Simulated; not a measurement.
**Molecular dynamics of C3H8FO, charge -1**

Input:

```yaml
crystal:
  periodic: [false, false, false]
  atoms:
    - { symbol: F, position_ang: [-0.9294, -0.1548, 2.3411] }
    - { symbol: C, position_ang: [-0.0963, 0.0812, 0.882] }
    - { symbol: C, position_ang: [-0.9085, 1.2806, 0.4385] }
    - { symbol: O, position_ang: [0.9495, 0.0809, -0.6291] }
    - { symbol: C, position_ang: [0.9663, -1.0582, -1.3465] }
    - { symbol: H, position_ang: [-0.384, -0.9247, 0.6163] }
    - { symbol: H, position_ang: [0.8098, 0.2602, 1.4333] }
    - { symbol: H, position_ang: [-0.296, 1.9132, -0.1972] }
    - { symbol: H, position_ang: [-1.2363, 1.8483, 1.3087] }
    - { symbol: H, position_ang: [-1.7854, 0.9578, -0.1189] }
    - { symbol: H, position_ang: [1.9814, -1.522, -1.4058] }
    - { symbol: H, position_ang: [0.2998, -1.8504, -0.9229] }
    - { symbol: H, position_ang: [0.6292, -0.912, -2.3996] }
total_charge: -1
magnetization:
  spin_polarized: true
basis:
  gaussian: { orbitals: STO-3G }
hamiltonian:
  xc: hf
md:
  timestep: 0.5
  n_steps: 150
  ensemble: nve
  temperature: 600.0
  initial_velocities: maxwell_boltzmann
  seed: 766141
```

Launched with:

```bash
$ dft run input.yaml --threads 1 --pin off --max-ram 2048MiB --backend cpu --events-out ev --progress --plain --runs-dir out
```

It starts from a rough guess of a transition structure, not a stationary point.

Output, in part (one step line in 3, the closing report, with atoms numbered from 0):

```
md step     0: t =     0.00 fs  T =   600.0 K  F+E_penalty+E_count = -7847.64433085 eV  E_kin = 0.853116 eV  conserved = -7846.79121486 eV  (64 SCF iters)
md step     3: t =     1.50 fs  T =   532.1 K  F+E_penalty+E_count = -7847.54519640 eV  E_kin = 0.756626 eV  conserved = -7846.78857004 eV  (30 SCF iters)
md step     6: t =     3.00 fs  T =   488.1 K  F+E_penalty+E_count = -7847.48092879 eV  E_kin = 0.694047 eV  conserved = -7846.78688197 eV  (30 SCF iters)
md step     9: t =     4.50 fs  T =   608.6 K  F+E_penalty+E_count = -7847.65469365 eV  E_kin = 0.865351 eV  conserved = -7846.78934256 eV  (30 SCF iters)
md step    12: t =     6.00 fs  T =   726.2 K  F+E_penalty+E_count = -7847.82119010 eV  E_kin = 1.032594 eV  conserved = -7846.78859608 eV  (28 SCF iters)
md step    15: t =     7.50 fs  T =   890.6 K  F+E_penalty+E_count = -7848.05453565 eV  E_kin = 1.266335 eV  conserved = -7846.78820067 eV  (27 SCF iters)
md step    18: t =     9.00 fs  T =  1086.3 K  F+E_penalty+E_count = -7848.33721252 eV  E_kin = 1.544510 eV  conserved = -7846.79270219 eV  (28 SCF iters)
md step    21: t =    10.50 fs  T =   993.2 K  F+E_penalty+E_count = -7848.20347596 eV  E_kin = 1.412246 eV  conserved = -7846.79122988 eV  (27 SCF iters)
md step    24: t =    12.00 fs  T =   715.5 K  F+E_penalty+E_count = -7847.80621824 eV  E_kin = 1.017270 eV  conserved = -7846.78894833 eV  (27 SCF iters)
md step    27: t =    13.50 fs  T =   484.8 K  F+E_penalty+E_count = -7847.47793365 eV  E_kin = 0.689294 eV  conserved = -7846.78863976 eV  (28 SCF iters)
md step    30: t =    15.00 fs  T =   379.8 K  F+E_penalty+E_count = -7847.32706585 eV  E_kin = 0.539966 eV  conserved = -7846.78709982 eV  (28 SCF iters)
md step    33: t =    16.50 fs  T =   546.6 K  F+E_penalty+E_count = -7847.56389037 eV  E_kin = 0.777145 eV  conserved = -7846.78674537 eV  (28 SCF iters)
md step    36: t =    18.00 fs  T =   967.8 K  F+E_penalty+E_count = -7848.16809752 eV  E_kin = 1.376125 eV  conserved = -7846.79197290 eV  (27 SCF iters)
md step    39: t =    19.50 fs  T =  1223.0 K  F+E_penalty+E_count = -7848.53157728 eV  E_kin = 1.738975 eV  conserved = -7846.79260232 eV  (26 SCF iters)
md step    42: t =    21.00 fs  T =  1208.6 K  F+E_penalty+E_count = -7848.50886809 eV  E_kin = 1.718467 eV  conserved = -7846.79040142 eV  (26 SCF iters)
md step    45: t =    22.50 fs  T =  1090.3 K  F+E_penalty+E_count = -7848.34010475 eV  E_kin = 1.550243 eV  conserved = -7846.78986183 eV  (26 SCF iters)
md step    48: t =    24.00 fs  T =   931.2 K  F+E_penalty+E_count = -7848.11333395 eV  E_kin = 1.324105 eV  conserved = -7846.78922922 eV  (28 SCF iters)
md step    51: t =    25.50 fs  T =   797.6 K  F+E_penalty+E_count = -7847.92242234 eV  E_kin = 1.134088 eV  conserved = -7846.78833417 eV  (28 SCF iters)
md step    54: t =    27.00 fs  T =   761.6 K  F+E_penalty+E_count = -7847.87168484 eV  E_kin = 1.082894 eV  conserved = -7846.78879047 eV  (29 SCF iters)
md step    57: t =    28.50 fs  T =   805.9 K  F+E_penalty+E_count = -7847.93408792 eV  E_kin = 1.145919 eV  conserved = -7846.78816909 eV  (28 SCF iters)
md step    60: t =    30.00 fs  T =   956.1 K  F+E_penalty+E_count = -7848.14840458 eV  E_kin = 1.359484 eV  conserved = -7846.78892037 eV  (28 SCF iters)
md step    63: t =    31.50 fs  T =  1158.5 K  F+E_penalty+E_count = -7848.43688312 eV  E_kin = 1.647204 eV  conserved = -7846.78967946 eV  (28 SCF iters)
md step    66: t =    33.00 fs  T =  1352.9 K  F+E_penalty+E_count = -7848.71345678 eV  E_kin = 1.923690 eV  conserved = -7846.78976662 eV  (27 SCF iters)
md step    69: t =    34.50 fs  T =  1512.7 K  F+E_penalty+E_count = -7848.94266362 eV  E_kin = 2.150848 eV  conserved = -7846.79181567 eV  (26 SCF iters)
md step    72: t =    36.00 fs  T =  1483.6 K  F+E_penalty+E_count = -7848.90158747 eV  E_kin = 2.109510 eV  conserved = -7846.79207731 eV  (26 SCF iters)
md step    75: t =    37.50 fs  T =  1272.6 K  F+E_penalty+E_count = -7848.59880984 eV  E_kin = 1.809407 eV  conserved = -7846.78940304 eV  (47 SCF iters)
md step    78: t =    39.00 fs  T =  1102.7 K  F+E_penalty+E_count = -7848.35700248 eV  E_kin = 1.567919 eV  conserved = -7846.78908339 eV  (27 SCF iters)
md step    81: t =    40.50 fs  T =  1037.9 K  F+E_penalty+E_count = -7848.26453884 eV  E_kin = 1.475697 eV  conserved = -7846.78884175 eV  (28 SCF iters)
md step    84: t =    42.00 fs  T =  1098.9 K  F+E_penalty+E_count = -7848.35124549 eV  E_kin = 1.562495 eV  conserved = -7846.78875055 eV  (27 SCF iters)
md step    87: t =    43.50 fs  T =  1273.4 K  F+E_penalty+E_count = -7848.60118411 eV  E_kin = 1.810642 eV  conserved = -7846.79054190 eV  (28 SCF iters)
md step    90: t =    45.00 fs  T =  1387.4 K  F+E_penalty+E_count = -7848.76460516 eV  E_kin = 1.972742 eV  conserved = -7846.79186298 eV  (27 SCF iters)
md step    93: t =    46.50 fs  T =  1360.7 K  F+E_penalty+E_count = -7848.72346445 eV  E_kin = 1.934751 eV  conserved = -7846.78871298 eV  (27 SCF iters)
md step    96: t =    48.00 fs  T =  1384.6 K  F+E_penalty+E_count = -7848.75940876 eV  E_kin = 1.968663 eV  conserved = -7846.79074599 eV  (28 SCF iters)
md step    99: t =    49.50 fs  T =  1339.9 K  F+E_penalty+E_count = -7848.69589806 eV  E_kin = 1.905205 eV  conserved = -7846.79069283 eV  (28 SCF iters)
md step   102: t =    51.00 fs  T =  1220.3 K  F+E_penalty+E_count = -7848.52354159 eV  E_kin = 1.735033 eV  conserved = -7846.78850837 eV  (27 SCF iters)
md step   105: t =    52.50 fs  T =  1196.6 K  F+E_penalty+E_count = -7848.49102734 eV  E_kin = 1.701387 eV  conserved = -7846.78964051 eV  (26 SCF iters)
md step   108: t =    54.00 fs  T =  1181.6 K  F+E_penalty+E_count = -7848.47085475 eV  E_kin = 1.680055 eV  conserved = -7846.79079969 eV  (28 SCF iters)
md step   111: t =    55.50 fs  T =  1130.4 K  F+E_penalty+E_count = -7848.39404590 eV  E_kin = 1.607232 eV  conserved = -7846.78681368 eV  (26 SCF iters)
md step   114: t =    57.00 fs  T =  1306.1 K  F+E_penalty+E_count = -7848.64701297 eV  E_kin = 1.857097 eV  conserved = -7846.78991610 eV  (26 SCF iters)
md step   117: t =    58.50 fs  T =  1493.5 K  F+E_penalty+E_count = -7848.91546149 eV  E_kin = 2.123489 eV  conserved = -7846.79197221 eV  (26 SCF iters)
md step   120: t =    60.00 fs  T =  1505.0 K  F+E_penalty+E_count = -7848.92969128 eV  E_kin = 2.139865 eV  conserved = -7846.78982600 eV  (26 SCF iters)
md step   123: t =    61.50 fs  T =  1488.0 K  F+E_penalty+E_count = -7848.90628647 eV  E_kin = 2.115732 eV  conserved = -7846.79055461 eV  (25 SCF iters)
md step   126: t =    63.00 fs  T =  1390.3 K  F+E_penalty+E_count = -7848.76858136 eV  E_kin = 1.976768 eV  conserved = -7846.79181369 eV  (26 SCF iters)
md step   129: t =    64.50 fs  T =  1168.6 K  F+E_penalty+E_count = -7848.44896888 eV  E_kin = 1.661611 eV  conserved = -7846.78735815 eV  (26 SCF iters)
md step   132: t =    66.00 fs  T =  1154.9 K  F+E_penalty+E_count = -7848.42980264 eV  E_kin = 1.642155 eV  conserved = -7846.78764778 eV  (26 SCF iters)
md step   135: t =    67.50 fs  T =  1342.3 K  F+E_penalty+E_count = -7848.69938863 eV  E_kin = 1.908495 eV  conserved = -7846.79089359 eV  (25 SCF iters)
md step   138: t =    69.00 fs  T =  1466.5 K  F+E_penalty+E_count = -7848.87531407 eV  E_kin = 2.085116 eV  conserved = -7846.79019806 eV  (26 SCF iters)
md step   141: t =    70.50 fs  T =  1549.6 K  F+E_penalty+E_count = -7848.99326286 eV  E_kin = 2.203261 eV  conserved = -7846.79000158 eV  (27 SCF iters)
md step   144: t =    72.00 fs  T =  1590.0 K  F+E_penalty+E_count = -7849.05284380 eV  E_kin = 2.260784 eV  conserved = -7846.79206017 eV  (27 SCF iters)
md step   147: t =    73.50 fs  T =  1471.6 K  F+E_penalty+E_count = -7848.88238042 eV  E_kin = 2.092455 eV  conserved = -7846.78992557 eV  (28 SCF iters)
md step   150: t =    75.00 fs  T =  1327.4 K  F+E_penalty+E_count = -7848.67712109 eV  E_kin = 1.887322 eV  conserved = -7846.78979878 eV  (44 SCF iters)
Total energy: -7848.67712109 eV, -288.4335641757 hartree
Atom 0 at    -1.363186    -0.099923     2.776761 Å, force     3.243576     0.135295    -1.511713 eV/Å
Atom 1 at    -0.375742     0.251447     1.776208 Å, force    -1.482446     1.057169     1.595920 eV/Å
Atom 2 at    -1.103584     1.077197     0.751715 Å, force    -1.184061    -1.370621    -2.848847 eV/Å
Atom 3 at     1.774208     0.118463    -1.625346 Å, force    -1.269487    -1.837252    -0.120301 eV/Å
Atom 4 at     1.078359    -1.118568    -1.924549 Å, force     2.413123     0.001226    -1.409546 eV/Å
Atom 5 at     0.126748    -0.494848     1.213409 Å, force    -0.572273    -2.733226    -0.236269 eV/Å
Atom 6 at     0.526206     0.794852     2.047334 Å, force    -0.430646     0.721578     1.989905 eV/Å
Atom 7 at    -0.413332     1.142940    -0.101376 Å, force    -0.593436     0.313037     0.117338 eV/Å
Atom 8 at    -1.410126     2.054820     1.062615 Å, force    -0.152016     0.560471     0.464364 eV/Å
Atom 9 at    -2.004360     0.478030     0.430464 Å, force     1.282257     1.279972     0.307290 eV/Å
Atom 10 at     1.599264    -2.114012    -1.625030 Å, force    -0.765582     1.323635     0.406498 eV/Å
Atom 11 at     0.039363    -1.236633    -1.572791 Å, force    -0.389902    -0.123425     0.520761 eV/Å
Atom 12 at     0.959823    -1.370842    -3.038885 Å, force    -0.099107     0.672141     0.724600 eV/Å
Dipole moment:    -1.321831     0.364247     1.799238 e Å
```

The run went to its last step. The conserved energy stayed within 0.39 meV per atom of its start (net change 0.11 meV per atom), so the integration is sound. The system heated up, since it started high on the potential surface and ran downhill. A run of 0.075 ps of so small a system gives no equilibrium averages. The orbitals stay closed-shell, which can raise the energy where a bond breaks towards radicals; this wasn't checked here. Limits of this set-up: minimal basis, an anion without diffuse functions, the dipole of an ion depends on the origin.

The step under study would form C2–O4 and break F1–C2. These pairs go: C2–O4 1.84 → 4.03 Å, F1–C2 1.70 → 1.45 Å. In the last frame they stand as before the step (other bonds may differ from the relaxed reactants and products). It ends as C2H5F + CH3O (total charge -1). Pairs count as bonded within 1.25 times the sum of covalent radii (0.12 Å more for H–H).

Last frame:

```xyz
13
Properties=species:S:1:pos:R:3
F -1.363 -0.100 2.777
C -0.376 0.251 1.776
C -1.104 1.077 0.752
O 1.774 0.118 -1.625
C 1.078 -1.119 -1.925
H 0.127 -0.495 1.213
H 0.526 0.795 2.047
H -0.413 1.143 -0.101
H -1.410 2.055 1.063
H -2.004 0.478 0.430
H 1.599 -2.114 -1.625
H 0.039 -1.237 -1.573
H 0.960 -1.371 -3.039
```

Time of the run: 6.7 min on 1 thread of Intel(R) Xeon(R) Processor @ 2.50GHz (Skylake/Cascade Lake), with other jobs on the host, peak memory 0.098 GiB.
